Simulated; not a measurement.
Step by step: cohesive energy of Fe (bcc, Im-3m) (energy to part it into free atoms)

Subject: the cohesive energy of Fe (bcc, Im-3m) (energy to part it into free atoms). Reaction: Fe (bcc) → Fe (atom). The value is per atom of the solid.

Fe (bcc, Im-3m), 1 atom in the cell; spin state with PBE: net moment 2.2 μB a cell.

An isolated Fe atom (quintet) in a box of 11 × 11 × 12 Å.

The program with PAW potentials; structures come from PBE relaxations, nuclei static, no net charge. The program runs with its PAW set soft_1. A dispersion term (D3(BJ), or D4 for r2SCAN) was computed beside these levels and is taken off wherever the name lacks it. Space groups of crystals are read within 0.01 Å. No search over spin orders was made beyond those shown.

Total energies of the cells in eV, at zero smearing width. They compare only within one column; the weights balance every element.

| cell | atoms | weight | PBE |
|---|---|---|---|
| Fe (bcc) | 1 | −1 | -4480.48774 |
| Fe (atom) | 1 | +1 | -4475.57692 |

PBE: − (-4480.48774) + (-4475.57692) = 4.911 eV; dividing by the one atom gives 4.91 eV/atom.
